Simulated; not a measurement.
Ideal-gas functions of C4H2 (`C1=C=CC=1`) at 298.15 K and 1 bar, from a frequency run at PBE0-D4/def2-TZVP.

Molar mass 50.06 g/mol, point group C2 (symmetry number 2), electronic degeneracy 1, moments of inertia 28.877, 29.417, 48.485 u Å². Harmonic wavenumbers (cm⁻¹, unscaled): 542, 610, 641, 824, 929, 1039, 1039, 1275, 1305, 1445, 3239, 3257.

Use S(trans) = R[1.5 ln M + 2.5 ln T − 1.1517]; rotational temperatures θ = 24.2544 K / I; S(rot) = R[ln(√π/σ · √(T³/θAθBθC)) + 1.5]; for each mode x = 1.438777 ν̃/T, S = R[x/(eˣ − 1) − ln(1 − e⁻ˣ)] and H = RT x/(eˣ − 1); 1 cm⁻¹ = 0.0119627 kJ/mol; R = 8.31446 J/(mol·K).

Q: By hand: the entropy, in J/(mol·K).

A: Translation 157.7. Rotation: θ = 0.8399, 0.8245, 0.5002 K, giving 86.9. Vibration, mode by mode: 2.35, 1.81, 1.61, 0.79, 0.52, 0.33, 0.33, 0.13, 0.11, 0.06, 0.00, 0.00, in all 8.0. Electronic 0.0. Sum 252.6 J/(mol·K).

Q: By hand: H − E and G − E in kJ/mol, counted from the electronic energy.

A: Zero-point energy ½ × 16145 × 0.0119627 = 96.6; thermal vibration 1.8; translation, rotation and pV give 4 RT = 9.9. H − E = 108.3 kJ/mol, and G − E = 108.3 − 298.15 × 252.6/1000 = 33.0 kJ/mol.

Vibration gives 3 % of the entropy. The sum counts one conformer and one mirror image; others add a mixing term.

Wall times of runs on this molecule (6 atoms): PBE0-D4/def2-TZVP relaxation, 15 s; PBE0-D4/def2-TZVP vibrational analysis, 46 s. They ran on 2 threads of Arm Neoverse V1. The hosts were shared, so the times are rough. The program was a development build.
